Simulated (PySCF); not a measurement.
# H2O: NMR shifts at several levels of theory, part 2 of 2

PySCF 2.14.0. Atoms count from 0. Earlier steps stand in the parts before.

### 8 NMR shieldings: LC-wPBE/6-31G-J

Job settings and geometry (Å):

```
{"job": {"kind": "nmr", "xc": "LC-wPBE", "basis": "6-31G-J", "pop": false}, "charge": 0, "multiplicity": 1}
O      0.004291     0.378521    -0.002555
H     -0.768585    -0.189524    -0.011120
H      0.775774    -0.191535     0.001121
```

With the program's defaults for keys left out, this is: GIAO LC-wPBE/6-31G-J NMR shielding, non-relativistic, gas phase.

Standard output:

```text
coarse grid: 2328 points
cycle   1  E = -76.3067126170  dE = -4.928e-02  |g| = 5.957e-01  |ddm| = 1.125e+00
cycle   2  E = -76.3232532245  dE = -1.654e-02  |g| = 5.703e-01  |ddm| = 6.897e-01
cycle   3  E = -76.3756783964  dE = -5.243e-02  |g| = 1.413e-02  |ddm| = 3.082e-01
cycle   4  E = -76.3757474410  dE = -6.904e-05  |g| = 1.713e-03  |ddm| = 1.988e-02
cycle   5  E = -76.3757487900  dE = -1.349e-06  |g| = 3.941e-04  |ddm| = 3.536e-03
final grid: 21952 points
cycle   6  E = -76.3608070670  dE = -5.372e-05  |g| = 1.781e-03  |ddm| = 1.170e-02
cycle   7  E = -76.3608072869  dE = -2.199e-07  |g| = 7.522e-04  |ddm| = 1.214e-03
cycle   8  E = -76.3608073555  dE = -6.862e-08  |g| = 4.056e-04  |ddm| = 6.086e-04
cycle   9  E = -76.3608073824  dE = -2.686e-08  |g| = 1.677e-05  |ddm| = 2.250e-04
cycle  10  E = -76.3608073825  dE = -1.340e-10  |g| = 1.523e-06  |ddm| = 2.666e-05
converged SCF energy = -76.3608073825

GIAO shielding tensors (ppm)
atom      isotropic    diamagn.    paramagn.     s11        s22        s33       span
  0 O      316.682     389.173     -72.492    291.152    308.652    350.241     59.089
  1 H       32.594      29.940       2.654     25.996     27.745     44.040     18.044
  2 H       32.593      29.937       2.656     25.995     27.744     44.038     18.043
```

Wall time 0.4 s (1 thread of Intel Xeon at 2.30GHz, shared host).

Key values: σ O0 316.7, H1 32.59 ppm (means over like atoms).

### 9 Nuclear shieldings: HSE06/6-31G-J

Job settings and geometry (Å):

```
{"job": {"kind": "nmr", "xc": "HSE06", "basis": "6-31G-J", "pop": false}, "charge": 0, "multiplicity": 1}
O      0.004291     0.378521    -0.002555
H     -0.768585    -0.189524    -0.011120
H      0.775774    -0.191535     0.001121
```

With the program's defaults for keys left out, this is: GIAO HSE06/6-31G-J NMR shielding, non-relativistic, gas phase.

Standard output:

```text
coarse grid: 2328 points
cycle   1  E = -76.2511693065  dE =  4.723e-02  |g| = 6.787e-01  |ddm| = 1.128e+00
cycle   2  E = -76.1717340411  dE =  7.944e-02  |g| = 9.619e-01  |ddm| = 1.111e+00
cycle   3  E = -76.3375907757  dE = -1.659e-01  |g| = 6.533e-03  |ddm| = 6.763e-01
cycle   4  E = -76.3376004511  dE = -9.675e-06  |g| = 1.099e-03  |ddm| = 8.324e-03
final grid: 21952 points
cycle   5  E = -76.3254616307  dE = -3.471e-05  |g| = 1.610e-03  |ddm| = 9.881e-03
cycle   6  E = -76.3254613189  dE =  3.118e-07  |g| = 1.743e-03  |ddm| = 2.056e-03
cycle   7  E = -76.3254618940  dE = -5.751e-07  |g| = 2.519e-04  |ddm| = 1.199e-03
cycle   8  E = -76.3254619048  dE = -1.082e-08  |g| = 2.462e-06  |ddm| = 1.629e-04
cycle   9  E = -76.3254619048  dE = -2.629e-12  |g| = 6.705e-07  |ddm| = 5.019e-06
converged SCF energy = -76.3254619048

GIAO shielding tensors (ppm)
atom      isotropic    diamagn.    paramagn.     s11        s22        s33       span
  0 O      310.817     388.894     -78.077    285.051    305.091    342.308     57.256
  1 H       32.654      29.752       2.902     26.120     27.893     43.949     17.829
  2 H       32.653      29.749       2.904     26.119     27.892     43.947     17.828
```

It took 0.52 s on 1 thread of Intel Xeon at 2.30GHz, shared host.

In short: σ O0 310.8, H1 32.65 ppm (means over like atoms).

### 10 NMR shieldings: revPBE/6-31G-J

Job settings and geometry (Å):

```
{"job": {"kind": "nmr", "xc": "revPBE", "basis": "6-31G-J", "pop": false}, "charge": 0, "multiplicity": 1}
O      0.004291     0.378521    -0.002555
H     -0.768585    -0.189524    -0.011120
H      0.775774    -0.191535     0.001121
```

With the program's defaults for keys left out, this is: GIAO revPBE/6-31G-J NMR shielding, non-relativistic, gas phase.

Standard output:

```text
coarse grid: 2328 points
cycle   1  E = -76.2844983587  dE =  9.445e-02  |g| = 7.599e-01  |ddm| = 1.147e+00
cycle   2  E = -76.0519555267  dE =  2.325e-01  |g| = 1.336e+00  |ddm| = 1.640e+00
cycle   3  E = -76.3924134995  dE = -3.405e-01  |g| = 1.891e-02  |ddm| = 1.187e+00
cycle   4  E = -76.3925038486  dE = -9.035e-05  |g| = 3.785e-03  |ddm| = 2.985e-02
cycle   5  E = -76.3925065810  dE = -2.732e-06  |g| = 1.103e-04  |ddm| = 2.863e-03
final grid: 21952 points
cycle   6  E = -76.3777971516  dE = -4.300e-05  |g| = 3.684e-03  |ddm| = 1.213e-02
cycle   7  E = -76.3777935846  dE =  3.567e-06  |g| = 5.699e-03  |ddm| = 5.656e-03
cycle   8  E = -76.3777991290  dE = -5.544e-06  |g| = 3.785e-04  |ddm| = 3.892e-03
cycle   9  E = -76.3777991573  dE = -2.831e-08  |g| = 2.731e-05  |ddm| = 3.188e-04
cycle  10  E = -76.3777991575  dE = -1.739e-10  |g| = 3.539e-07  |ddm| = 2.660e-05
converged SCF energy = -76.3777991575

GIAO shielding tensors (ppm)
atom      isotropic    diamagn.    paramagn.     s11        s22        s33       span
  0 O      304.246     387.547     -83.301    278.171    300.928    333.638     55.467
  1 H       33.004      29.954       3.050     26.596     28.562     43.852     17.256
  2 H       33.002      29.952       3.051     26.595     28.562     43.850     17.255
```

Wall time 0.32 s (1 thread of Intel Xeon at 2.30GHz, shared host).

In short: σ O0 304.2, H1 33.00 ppm (means over like atoms).

### 11 NMR shieldings: OLYP/6-31G-J

Job settings and geometry (Å):

```
{"job": {"kind": "nmr", "xc": "OLYP", "basis": "6-31G-J", "pop": false}, "charge": 0, "multiplicity": 1}
O      0.004291     0.378521    -0.002555
H     -0.768585    -0.189524    -0.011120
H      0.775774    -0.191535     0.001121
```

Method: GIAO OLYP/6-31G-J NMR shielding, non-relativistic, gas phase.

Standard output:

```text
coarse grid: 2328 points
cycle   1  E = -76.2780189065  dE =  9.394e-02  |g| = 7.640e-01  |ddm| = 1.155e+00
cycle   2  E = -76.0342029916  dE =  2.438e-01  |g| = 1.345e+00  |ddm| = 1.786e+00
cycle   3  E = -76.3885561776  dE = -3.544e-01  |g| = 1.924e-02  |ddm| = 1.325e+00
cycle   4  E = -76.3886534852  dE = -9.731e-05  |g| = 4.613e-03  |ddm| = 3.418e-02
cycle   5  E = -76.3886579372  dE = -4.452e-06  |g| = 2.278e-04  |ddm| = 4.813e-03
final grid: 21952 points
cycle   6  E = -76.3779667589  dE = -3.601e-05  |g| = 8.173e-03  |ddm| = 1.305e-02
cycle   7  E = -76.3779462634  dE =  2.050e-05  |g| = 1.336e-02  |ddm| = 1.381e-02
cycle   8  E = -76.3779774419  dE = -3.118e-05  |g| = 3.953e-04  |ddm| = 9.240e-03
cycle   9  E = -76.3779774740  dE = -3.213e-08  |g| = 2.740e-05  |ddm| = 3.722e-04
cycle  10  E = -76.3779774742  dE = -1.754e-10  |g| = 4.793e-07  |ddm| = 2.856e-05
converged SCF energy = -76.3779774742

GIAO shielding tensors (ppm)
atom      isotropic    diamagn.    paramagn.     s11        s22        s33       span
  0 O      302.884     387.556     -84.671    277.396    300.445    330.812     53.416
  1 H       32.991      29.896       3.095     26.600     28.609     43.763     17.164
  2 H       32.990      29.894       3.096     26.599     28.609     43.761     17.163
```

It took 0.32 s on 1 thread of Intel Xeon at 2.30GHz, shared host.

Key values: σ O0 302.9, H1 32.99 ppm (means over like atoms).

### 12 Nuclear shieldings: HCTH407/6-31G-J

Job settings and geometry (Å):

```
{"job": {"kind": "nmr", "xc": "HCTH407", "basis": "6-31G-J", "pop": false}, "charge": 0, "multiplicity": 1}
O      0.004291     0.378521    -0.002555
H     -0.768585    -0.189524    -0.011120
H      0.775774    -0.191535     0.001121
```

Level: GIAO HCTH407/6-31G-J NMR shielding, non-relativistic, gas phase.

Standard output:

```text
coarse grid: 2328 points
cycle   1  E = -76.2829582563  dE =  9.832e-02  |g| = 7.929e-01  |ddm| = 1.158e+00
cycle   2  E = -76.0447886523  dE =  2.382e-01  |g| = 1.360e+00  |ddm| = 1.701e+00
cycle   3  E = -76.4012594308  dE = -3.565e-01  |g| = 1.829e-02  |ddm| = 1.231e+00
cycle   4  E = -76.4013593815  dE = -9.995e-05  |g| = 5.198e-03  |ddm| = 3.890e-02
cycle   5  E = -76.4013646304  dE = -5.249e-06  |g| = 2.084e-04  |ddm| = 4.024e-03
final grid: 21952 points
cycle   6  E = -76.3929173408  dE = -3.486e-05  |g| = 2.392e-03  |ddm| = 1.094e-02
cycle   7  E = -76.3929164065  dE =  9.343e-07  |g| = 3.077e-03  |ddm| = 3.059e-03
cycle   8  E = -76.3929179751  dE = -1.569e-06  |g| = 4.988e-04  |ddm| = 2.300e-03
cycle   9  E = -76.3929180220  dE = -4.689e-08  |g| = 2.096e-05  |ddm| = 3.784e-04
cycle  10  E = -76.3929180221  dE = -1.019e-10  |g| = 3.806e-07  |ddm| = 2.047e-05
converged SCF energy = -76.3929180221

GIAO shielding tensors (ppm)
atom      isotropic    diamagn.    paramagn.     s11        s22        s33       span
  0 O      304.123     387.788     -83.664    277.979    300.713    333.679     55.700
  1 H       32.837      29.816       3.021     26.419     28.364     43.727     17.308
  2 H       32.836      29.814       3.022     26.418     28.364     43.725     17.307
```

It took 0.36 s on 1 thread of Intel Xeon at 2.30GHz, shared host.

Key values: σ O0 304.1, H1 32.84 ppm (means over like atoms).

### 13 Nuclear shieldings: wB97X/6-31G-J

Job settings and geometry (Å):

```
{"job": {"kind": "nmr", "xc": "wB97X", "basis": "6-31G-J", "pop": false}, "charge": 0, "multiplicity": 1}
O      0.004291     0.378521    -0.002555
H     -0.768585    -0.189524    -0.011120
H      0.775774    -0.191535     0.001121
```

With the program's defaults for keys left out, this is: GIAO wB97X/6-31G-J NMR shielding, non-relativistic, gas phase.

Standard output:

```text
coarse grid: 2328 points
cycle   1  E = -76.3244584505  dE = -4.051e-02  |g| = 5.978e-01  |ddm| = 1.119e+00
cycle   2  E = -76.3378549158  dE = -1.340e-02  |g| = 5.864e-01  |ddm| = 7.057e-01
cycle   3  E = -76.3939759995  dE = -5.612e-02  |g| = 1.300e-02  |ddm| = 3.235e-01
cycle   4  E = -76.3940331988  dE = -5.720e-05  |g| = 1.309e-03  |ddm| = 1.810e-02
cycle   5  E = -76.3940339126  dE = -7.138e-07  |g| = 2.405e-04  |ddm| = 2.516e-03
final grid: 21952 points
cycle   6  E = -76.3812918182  dE = -3.057e-05  |g| = 4.450e-03  |ddm| = 1.012e-02
cycle   7  E = -76.3812921760  dE = -3.578e-07  |g| = 4.080e-03  |ddm| = 4.597e-03
cycle   8  E = -76.3812948805  dE = -2.705e-06  |g| = 1.808e-04  |ddm| = 2.309e-03
cycle   9  E = -76.3812948902  dE = -9.655e-09  |g| = 2.882e-05  |ddm| = 2.072e-04
cycle  10  E = -76.3812948908  dE = -5.727e-10  |g| = 4.045e-06  |ddm| = 8.256e-05
converged SCF energy = -76.3812948908

GIAO shielding tensors (ppm)
atom      isotropic    diamagn.    paramagn.     s11        s22        s33       span
  0 O      314.469     389.401     -74.932    288.605    307.603    347.199     58.595
  1 H       32.670      29.932       2.738     26.102     27.854     44.053     17.952
  2 H       32.668      29.929       2.739     26.101     27.853     44.051     17.951
```

Wall time 0.28 s (1 thread of Intel Xeon at 2.30GHz, shared host).

This run: σ O0 314.5, H1 32.67 ppm (means over like atoms).

### 14 Side by side: NMR shifts

Isotropic shieldings (ppm), means over like atoms, with basis size and wall time:

```
              run     H1     O0  functions    time
 mPW1PW91/6-31G-J  32.67  310.0         20  0.26 s
     WP04/6-31G-J  32.66  297.7         20  0.29 s
    B97-2/6-31G-J  32.74  308.1         20  0.28 s
BHandHLYP/6-31G-J  32.56  312.5         20  0.23 s
CAM-B3LYP/6-31G-J  32.61  313.4         20  0.37 s
  wB97X-D/6-31G-J  32.64  311.5         20  0.31 s
  LC-wPBE/6-31G-J  32.59  316.7         20   0.4 s
    HSE06/6-31G-J  32.65  310.8         20  0.52 s
   revPBE/6-31G-J  33.00  304.2         20  0.32 s
     OLYP/6-31G-J  32.99  302.9         20  0.32 s
  HCTH407/6-31G-J  32.84  304.1         20  0.36 s
    wB97X/6-31G-J  32.67  314.5         20  0.28 s
```

### 15 Outcome

What follows sums up all 2 parts.

```
                                                                 quantity                  value
shieldings of H, O (mPW1PW91/6-31G-J, a mean where the table joins atoms)  H1 32.7, O0 310.0 ppm
                                             range of the shielding of O0     297.7 to 316.7 ppm
```

What this shows: Single values in the summary come from the first run of each kind that ended normally (mPW1PW91/6-31G-J), which need not be the best level. At mPW1PW91/6-31G-J: The widest tensor belongs to O0: span 58 ppm, with a paramagnetic part of -79 ppm. Across the 12 runs the shielding of O0 moves most, between 297.7 (WP04/6-31G-J) and 316.7 ppm (LC-wPBE/6-31G-J).
